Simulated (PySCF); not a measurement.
C5H7N.
Bonds: C1–N2, N2–C3 (aromatic), C3–C4 (aromatic), C4–C5 (aromatic), C5–C6 (aromatic), N2–C6 (aromatic). Hydrogens: H7, H8, H9 on C1; H10 on C3; H11 on C4; H12 on C5; H13 on C6.

The closed-shell ground state was solved at several levels (PySCF, density fitting, gas phase, non-relativistic). Geometry: PBE0-D3(BJ)/def2-SVP; no solvent, vibrations or thermal averaging.

```json
{"level": "PBE0/pcSseg-1", "basis functions": "137", "total energy (Eh)": "-249.1530", "HOMO (eV)": "-6.02", "LUMO (eV)": "0.97", "gap (eV)": "6.99", "dipole (D)": "2.28"}
{"level": "B97-D/pcSseg-1", "basis functions": "137", "total energy (Eh)": "-249.2592", "HOMO (eV)": "-4.92", "LUMO (eV)": "0.10", "gap (eV)": "5.02", "dipole (D)": "2.22"}
{"level": "KT3/pcSseg-1", "basis functions": "137", "total energy (Eh)": "-253.4654", "HOMO (eV)": "-4.97", "LUMO (eV)": "0.06", "gap (eV)": "5.03", "dipole (D)": "2.17"}
{"level": "KT2/pcSseg-1", "basis functions": "137", "total energy (Eh)": "-253.8116", "HOMO (eV)": "-4.99", "LUMO (eV)": "0.05", "gap (eV)": "5.04", "dipole (D)": "2.20"}
{"level": "B3LYP/pcSseg-1", "basis functions": "137", "total energy (Eh)": "-249.4574", "HOMO (eV)": "-5.80", "LUMO (eV)": "0.73", "gap (eV)": "6.53", "dipole (D)": "2.23"}
```

Task: Estimate the row for mPW1PW91/pcSseg-1, a basis of 137 functions; the other rows only guide the guess.

Result: Total energy -249.3926 Eh, HOMO -6.04 eV, LUMO 0.94 eV, gap 6.98 eV, dipole 2.27 D.

Task: In the pcSseg-1 basis, how does the gap go with the fixed share of exact exchange?

Result: B97-D (0 %) 5.02 eV; KT3 (0 %) 5.03 eV; KT2 (0 %) 5.04 eV; B3LYP (20 %) 6.53 eV; mPW1PW91 (25 %) 6.98 eV; PBE0 (25 %) 6.99 eV. Each rise in the share widens the gap here.

Task: How far do the dipole and the HOMO energy spread over the levels?

Result: The dipole runs from 2.17 to 2.28 D (mean 2.23 D) and the HOMO from -6.04 to -4.92 eV.

B97-D is run here without its empirical dispersion term; that term would change no orbital, density or response property at a fixed geometry.

Wall-clock times with 13 atoms in the input: mPW1PW91/pcSseg-1 NMR shielding, 8.4 s; PBE0/pcSseg-1 NMR shielding, 8.5 s; B3LYP/pcSseg-1 NMR shielding, 8.6 s; KT3/pcSseg-1 NMR shielding, 13 s; B97-D/pcSseg-1 NMR shielding, 13 s; KT2/pcSseg-1 NMR shielding, 14 s. They ran on one thread of Arm Neoverse V2. The times give a sense of scale, and aren't a controlled comparison. The hosts were shared with other jobs, which can slow a run.
